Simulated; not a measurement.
# What a trial cell of In2Sb relaxes into

Computed with an electronic-structure code, DFT PBE, scalar-relativistic, plane waves, PAW. Cutoff 420 eV, Γ-centred k mesh, Gaussian smearing, no spin polarisation in the final step.

In2Sb was placed on the ThSi2 structure type (I4_1/amd, No. 141), with Sb in place of Th, In in place of Si, at a guessed volume.

```
In Sb
1.0
    -2.30212    2.30212    8.00440
     2.30212   -2.30212    8.00440
     2.30212    2.30212   -8.00440
In Sb
4 2
Direct
  0.41650 0.41650 0.00000
  0.16650 0.66650 0.50000
  0.33350 0.83350 0.50000
  0.58350 0.58350 0.00000
  0.00000 0.00000 0.00000
  0.75000 0.25000 0.50000
```

Cell and atoms relax at zero pressure; the relaxation can't lower the symmetry of the start. After a coarse first stage the cell is made exact in the group found at 0.06 Å.

Energies over the elements count from the elements' standard structures at the same level, with no empirical corrections.

(1) Describe the relaxed structure.

(2) What are its volume, energy, density and gap?

## Answers

(1) It keeps I4_1/amd (No. 141), but not the shape of the type it started on. Conventional cell: a = 3.897 Å, c = 23.421 Å. In is coordinated by 2 In at 3.16 Å, 4 Sb at 3.23 Å, 1 In at 3.36 Å and 4 In at 3.90 Å; around Sb lie 8 In at 3.23 Å.

Space group I4_1/amd:1 (No. 141). a = 3.897 Å, b = 3.897 Å, c = 23.421 Å, α = 90.00°, β = 90.00°, γ = 90.00°
```
atom site symmetry x y z
  In    8e      2mm.  0.0000  0.0000  0.4282
  Sb    4a      -4m2  0.0000  0.0000  0.0000
```

(2) The volume per atom is 29.64 Å³, the density is 6.56 g/cm³ and the energy over the elements is 0.05 eV/atom. The gap on the 14×14×14 mesh is 0 eV (a metal).

The final run used a 14×14×14 mesh on its 6-atom cell and 0.10 eV smearing. For metals, differences of a few meV/atom aren't resolved. Spin–orbit coupling is left out. Symmetry constrained the relaxation, so the result can be a saddle point.

Cost: 3 runs of about 19 core-minutes in all, on Intel Xeon Platinum 8259CL (Skylake/Cascade Lake) (shared hosts).